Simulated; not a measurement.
C₄H₁₁P (`CCP(C)C`). The species carries charge 0 and has multiplicity 1.

```xyz
16

C     1.463   -1.523   -0.634
C     0.348   -0.536   -0.942
P     0.349    0.926    0.187
C    -1.190    1.745   -0.398
C    -0.298    0.144    1.722
H     1.477   -2.342   -1.357
H     1.343   -1.966    0.358
H     2.440   -1.035   -0.661
H    -0.630   -1.030   -0.905
H     0.468   -0.143   -1.957
H    -1.436    2.576    0.265
H    -1.028    2.155   -1.397
H    -2.040    1.057   -0.432
H    -1.200   -0.448    1.537
H    -0.530    0.923    2.452
H     0.465   -0.500    2.162
```

Give the diagnostics of a CCSD(T)/def2-TZVPP run (frozen core). (An estimate is asked.)

The calculation gave: T1 = 0.0100, largest single amplitude 0.008, largest double 0.018, (T) share of the correlation energy 3.9 %, 8 CCSD cycles. The RHF solution is stable towards an unrestricted one. T1 lies under the customary mark of 0.02 for closed shells.
